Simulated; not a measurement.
Input:

Input:
```yaml
crystal:
  periodic: [false, false, false]
  atoms:
    - {symbol: C, position_ang: [1.17148061, -0.30103000, -0.02185938]}
    - {symbol: C, position_ang: [0.00707414, 0.65997832, -0.12802736]}
    - {symbol: N, position_ang: [-1.27918118, -0.05648449, 0.03431982]}
    - {symbol: H, position_ang: [2.13081144, 0.22925184, 0.07838298]}
    - {symbol: H, position_ang: [1.10795195, -1.02382691, 0.85462919]}
    - {symbol: H, position_ang: [1.26619138, -0.95524367, -0.90428970]}
    - {symbol: H, position_ang: [0.08038441, 1.35802371, 0.72559417]}
    - {symbol: H, position_ang: [-1.20429109, -0.82735961, 0.73657031]}
    - {symbol: H, position_ang: [-1.49810838, -0.53914382, -0.83180536]}
basis:
  gaussian:
    orbitals: def2-TZVPD
hamiltonian:
  xc: {name: wB97M-V}
total_charge: -1
output: {forces: true}
```

**Question.** What final total energy does it print?

**Answer.** -134.47243 Eh (wB97M-V/def2-TZVPD). The basis has 165 functions.
